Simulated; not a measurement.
The gradient vanishes at this geometry of [phosphine]+.

```xyz
4

P      0.0220    -0.0065     0.2771
H     -0.5405     1.2409    -0.0207
H      1.3298    -0.1522    -0.2024
H     -0.8114    -1.0822    -0.0540
```
Charge +1, spin multiplicity 2.

Question: Minimum or saddle, according to frozen-core CCSD(T)/def2-TZVP, unrestricted?

Answer: Minimum. Vibrational wavenumbers (cm⁻¹): 750, 1049, 1049, 2493, 2565, 2566. No other multiplicity that converged ends lower. At this point <S²> of the reference = 0.76.
